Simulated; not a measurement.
A nudged elastic band was laid between two geometries of AlH$_{6}$NO (9 atoms, charge 0, multiplicity 1).

Method: RKS BLYP-D4/def2-mTZVP.

```
movable images  : 9
climbing image  : yes
spring          : 5.0 eV/Å²
optimiser       : quadratic models (default)
start path      : through a guess of the saddle point
force threshold : 0.03 eV/Å
iteration limit : 60
end points      : relaxed
```

First end point:

```xyz
9
Properties=species:S:1:pos:R:3
Al -0.300 -0.657 0.591
N -0.621 1.119 0.141
H -1.473 -1.690 0.287
H 0.801 -0.886 1.728
H 0.674 0.292 -1.199
O 0.869 -0.691 -1.111
H -0.245 1.877 0.715
H -1.538 1.414 -0.199
H 1.832 -0.778 -0.953
```

Last end point:

```xyz
9
Properties=species:S:1:pos:R:3
Al 0.003 -0.870 0.363
N -0.559 1.087 -0.082
H -1.384 -1.616 0.068
H 0.537 -0.752 1.873
H -0.509 1.185 -1.103
O 1.202 -0.966 -0.921
H 0.091 1.775 0.315
H -1.508 1.346 0.212
H 2.127 -1.190 -0.725
```

Problem. Which bonds break or form, and what moves?

Solution. Bonds broken: H5–O6. Bonds formed: N2–H5.

Problem. What energy profile does the band end with?

Solution. The run converged. The highest image is number 2 of 0 to 10, 7.6 kJ/mol above the first end and 91.8 kJ/mol above the last; the last end lies 84.2 kJ/mol below the first. A vibrational analysis at the climbing image gives one clearly imaginary mode, 851i cm⁻¹: a first-order saddle point. The orbitals stay closed-shell, which can raise the energy where a bond breaks towards radicals; this wasn't checked here.

```json
{"image": "0", "path coordinate (Å)": "0.00", "energy (kJ/mol)": "0.0", "H5–O6 (Å)": "1.01", "N2–H5 (Å)": "2.04"}
{"image": "1", "path coordinate (Å)": "0.29", "energy (kJ/mol)": "1.9", "H5–O6 (Å)": "1.04", "N2–H5 (Å)": "1.77"}
{"image": "2", "path coordinate (Å)": "0.58", "energy (kJ/mol)": "7.6", "H5–O6 (Å)": "1.16", "N2–H5 (Å)": "1.46"}
{"image": "3", "path coordinate (Å)": "0.87", "energy (kJ/mol)": "-21.2", "H5–O6 (Å)": "1.46", "N2–H5 (Å)": "1.18"}
{"image": "4", "path coordinate (Å)": "1.17", "energy (kJ/mol)": "-60.6", "H5–O6 (Å)": "1.80", "N2–H5 (Å)": "1.05"}
{"image": "5", "path coordinate (Å)": "1.46", "energy (kJ/mol)": "-75.1", "H5–O6 (Å)": "2.10", "N2–H5 (Å)": "1.03"}
{"image": "6", "path coordinate (Å)": "1.75", "energy (kJ/mol)": "-81.4", "H5–O6 (Å)": "2.34", "N2–H5 (Å)": "1.03"}
{"image": "7", "path coordinate (Å)": "2.05", "energy (kJ/mol)": "-83.6", "H5–O6 (Å)": "2.51", "N2–H5 (Å)": "1.03"}
{"image": "8", "path coordinate (Å)": "2.34", "energy (kJ/mol)": "-84.0", "H5–O6 (Å)": "2.56", "N2–H5 (Å)": "1.03"}
{"image": "9", "path coordinate (Å)": "2.63", "energy (kJ/mol)": "-84.1", "H5–O6 (Å)": "2.65", "N2–H5 (Å)": "1.03"}
{"image": "10", "path coordinate (Å)": "2.93", "energy (kJ/mol)": "-84.2", "H5–O6 (Å)": "2.75", "N2–H5 (Å)": "1.03"}
```

Problem. What is the geometry of the highest image?

Solution. 
```xyz
9
Properties=species:S:1:pos:R:3
Al -0.237 -0.778 0.570
N -0.515 1.063 0.044
H -1.487 -1.726 0.318
H 0.768 -0.933 1.800
H 0.411 0.447 -0.908
O 0.814 -0.625 -1.079
H -0.130 1.823 0.610
H -1.413 1.375 -0.333
H 1.789 -0.645 -1.022
```

Problem. What are the harmonic wavenumbers there?

Solution. 851i, 349, 404, 416, 441, 533, 567, 667, 677, 747, 761, 765, 814, 1478, 1583, 1807, 1872, 1900, 3403, 3483, 3682 cm⁻¹.

The band took 13 iterations and roughly 5 core-minutes.

Run time: 2.4 min on 2 threads of Arm Neoverse V1, with other jobs on the host, peak memory 0.14 GiB.
